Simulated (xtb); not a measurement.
**GFN1-xTB run of C4H5S (SMILES C=CC[C]=S)**

What is the energy change on altering one bond length of C4H5S at GFN1-xTB? 

Program for the calculation: xtb 6.7.1.

11 further runs of the same task are left out: 11 set aside as unsound or not needed.

## 1. The system as given

C4H5S: 10 atoms, total charge 0, spin state doublet. SMILES: `C=CC[C]=S`. Geometry: relaxed at GFN2-xTB. This is one conformer, not always the lowest.

Bond lengths: C1–C2 1.318 Å, C2–C3 1.503 Å, C3–C4 1.461 Å, C4–S5 1.574 Å, C1–H6 1.076 Å, C1–H7 1.078 Å, C2–H8 1.081 Å, C3–H9 1.099 Å, C3–H10 1.098 Å. Some angles: C1–C2–C3 123.7°, C2–C3–C4 112.2°, C3–C4–S5 136.3°, C1–C2–H8 121.1°, C3–C2–H8 115.2°, C2–C1–H6 121.9°, C2–C1–H7 121.9°, C2–C3–H9 108.5°, C2–C3–H10 110.4°, C4–C3–H9 105.5°.

## 2. Energy and forces at GFN1-xTB

File struc.xyz:

```xyz
10

C     -0.30287000     1.06924000     1.32784000
C     -0.60144000     0.07497000     0.51551000
C      0.40123000    -0.60411000    -0.37443000
C     -0.05494000    -0.68101000    -1.76073000
S      0.62202000    -0.78948000    -3.17786000
H     -1.04497000     1.53480000     1.95293000
H      0.69831000     1.46151000     1.40483000
H     -1.61152000    -0.30300000     0.44428000
H      0.51310000    -1.64585000    -0.04354000
H      1.38108000    -0.11706000    -0.28883000
```

Run with:

```bash
$ xtb struc.xyz -u 1 --gfn1 --grad > xtb.out 2> xtb.err
```

What it wrote, shortened:

```text
* xtb version 6.7.1
[...]
[WARNING] Please study the warnings concerning your input carefully
-1- prog_main_parseArguments: The use of '--gfn1' is discouraged, please use '--gfn 1' next time
########################################################################
[...]
          :  # basis functions                  36          :
[...]
          :  # electrons                        27          :
[...]
          :  Hamiltonian                  GFN1-xTB          :
[...]
          :  net charge                          0          :
          :  unpaired electrons                  1          :
[...]
   *** convergence criteria satisfied after 11 iterations ***
[...]
         ::                     SUMMARY                     ::
         :::::::::::::::::::::::::::::::::::::::::::::::::::::
         :: total energy             -14.700347636132 Eh    ::
         :: gradient norm              0.013787874078 Eh/a0 ::
         :: HOMO-LUMO gap              0.857478053690 eV    ::
         ::.................................................::
         :: SCC energy               -14.906735657640 Eh    ::
         :: -> electrostatic           0.002716896268 Eh    ::
         :: repulsion energy           0.209898618129 Eh    ::
         :: dispersion energy         -0.003510596621 Eh    ::
         :: halogen bond corr.         0.000000000000 Eh    ::
         :: add. restraining           0.000000000000 Eh    ::
         :: total charge               0.000000000000 e     ::
         :::::::::::::::::::::::::::::::::::::::::::::::::::::
[...]
        14        1.0000           -0.3286088              -8.9419 (HOMO)
        15                         -0.2970971              -8.0844 (LUMO)
[...]
     #   Z sym  total        # sym  WBO       # sym  WBO       # sym  WBO
 ---------------------------------------------------------------------------
     1   6      3.997 --     2      1.984     7      0.978     6      0.977
     2   6      3.994 --     1      1.984     3      1.002     8      0.972
     3   6      3.997 --     4      1.060     2      1.002    10      0.947
                             9      0.920
     4   6      3.424 --     5      2.277     3      1.060
     5  16      2.405 --     4      2.277
     6   1      1.005 --     1      0.977
     7   1      1.004 --     1      0.978
     8   1      1.008 --     2      0.972
     9   1      1.017 --     3      0.920
    10   1      1.007 --     3      0.947
 ---------------------------------------------------------------------------
[...]
          | TOTAL ENERGY              -14.700347636132 Eh   |
          | GRADIENT NORM               0.013787874078 Eh/α |
          | HOMO-LUMO GAP               0.857478053690 eV   |
           -------------------------------------------------
[...]
```

Standard error:

```text
normal termination of xtb
```

Wall time 0.034 s (1 thread of Arm Neoverse N1, shared host).

## 3. The distorted shape

File mol.xyz:

```xyz
10
C4H5S
C     -0.449847     0.996183     1.315000
C     -0.748417     0.001913     0.502670
C      0.254253    -0.677167    -0.387270
C     -0.201917    -0.754067    -1.773570
S      0.475043    -0.862537    -3.190700
H     -1.191947     1.461743     1.940090
H      0.551333     1.388453     1.391990
H     -1.758497    -0.376057     0.431440
H      0.366123    -1.718907    -0.056380
H      1.381080    -0.117060    -0.288830
```

Run with:

```bash
$ xtb -c 0 --uhf 1 --grad --gfn 1 -- mol.xyz | tee run.log
```

What it wrote, shortened:

```text
* xtb version 6.7.1
[...]
          :  # basis functions                  36          :
[...]
          :  # electrons                        27          :
[...]
          :  Hamiltonian                  GFN1-xTB          :
[...]
          :  net charge                          0          :
          :  unpaired electrons                  1          :
[...]
   *** convergence criteria satisfied after 11 iterations ***
[...]
         ::                     SUMMARY                     ::
         :::::::::::::::::::::::::::::::::::::::::::::::::::::
         :: total energy             -14.689694515763 Eh    ::
         :: gradient norm              0.078754372623 Eh/a0 ::
         :: HOMO-LUMO gap              0.889310576191 eV    ::
         ::.................................................::
         :: SCC energy               -14.884659265982 Eh    ::
         :: -> electrostatic           0.002570761610 Eh    ::
         :: repulsion energy           0.198477227649 Eh    ::
         :: dispersion energy         -0.003512477430 Eh    ::
         :: halogen bond corr.         0.000000000000 Eh    ::
         :: add. restraining           0.000000000000 Eh    ::
         :: total charge               0.000000000000 e     ::
         :::::::::::::::::::::::::::::::::::::::::::::::::::::
[...]
        14        1.0000           -0.3312475              -9.0137 (HOMO)
        15                         -0.2985659              -8.1244 (LUMO)
[...]
          | TOTAL ENERGY              -14.689694515763 Eh   |
          | GRADIENT NORM               0.078754372623 Eh/α |
          | HOMO-LUMO GAP               0.889310576191 eV   |
           -------------------------------------------------
[...]
```

Standard error:

```text
normal termination of xtb
```

Wall time 0.035 s (1 thread of Arm Neoverse N1, shared host).

## 4. Summary of results

Level: GFN1-xTB.

| quantity | value |
| --- | --- |
| first shape: total energy | -14.70035 Eh |
| first shape: dipole moment | 1.61 D |
| first shape: HOMO energy (partly filled) | -8.94 eV |
| first shape: LUMO energy | -8.08 eV |
| first shape: dispersion energy | -9.22 kJ/mol |
| first shape: largest force on an atom | 0.510 eV/Å |
| distorted shape: total energy | -14.68969 Eh |
| distorted shape: dipole moment | 1.52 D |
| distorted shape: HOMO energy (partly filled) | -9.01 eV |
| distorted shape: LUMO energy | -8.12 eV |
| distorted shape: dispersion energy | -9.22 kJ/mol |
| distorted shape: largest force on an atom | 3.046 eV/Å |
| energy change with the C3–H10 bond stretched from 1.098 to 1.262 Å | 0.290 eV |

In words: With the C3–H10 bond stretched from 1.098 to 1.262 Å the energy rises by 0.29 eV (28.0 kJ/mol). The first shape isn't relaxed at this level, so the change isn't measured from a minimum. The largest force (first shape) is 0.51 eV/Å: the shape isn't a stationary point for this species at this level. Mulliken charges (first shape) run from -0.09 on S5 to +0.06 on H9.
